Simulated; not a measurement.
Input:

Input:
```yaml
crystal:
  periodic: [false, false, false]
  atoms:
    - {symbol: F, position_ang: [0.00000000, 0.00000000, 0.00000000]}
basis:
  gaussian:
    orbitals: cc-pVTZ
hamiltonian:
  xc: pbe
magnetization: {spin_polarized: true, initial_magnetization: 1}
correlation: {method: rpa, electrons: outside_noble_gas}
scf: {lower_state_search: full}
```

Task: Which total energy does the run end on?

Result: -99.73284 Eh (RPA@PBE/cc-pVTZ). The basis has 30 functions.
